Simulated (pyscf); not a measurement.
Elementary routes open to H₃C–O–SiH₃ + H atom (H•) in the gas phase (doublet surface):
A. •H₂C–O–SiH₃ + hydrogen (H₂) (C–H broken; H–H formed)
B. methanol (H₃C–OH) + silyl (SiH₃•) (O–Si broken; H–O formed)
C. H₃C–O–SiH₂• + hydrogen (H₂) (H–Si broken; H–H formed)

Single points on ωB97X-D3(BJ)/def2-SVP structures (PySCF, gas phase).

Question: Rank the routes by free-energy barrier at 900 K, lowest first, for ωB97M-D3(BJ)/def2-TZVP energies (ideal gas, 1 atm, RRHO with modes under 100 cm⁻¹ raised to 100, one conformer, R ln 2 for chiral ones without a mode under 150 cm⁻¹).

Answer: C (22.3 kcal/mol), A (27.6 kcal/mol), B (44.7 kcal/mol)

Route C is the fastest of these, ahead of the next by 5.4 kcal/mol. The most stable products are those of C (ΔG = -14.0 kcal/mol), so kinetics and thermodynamics agree. At 298 K C is still the fastest. Only these routes are compared; each barrier is that of the saddle found, and lower ones may exist.
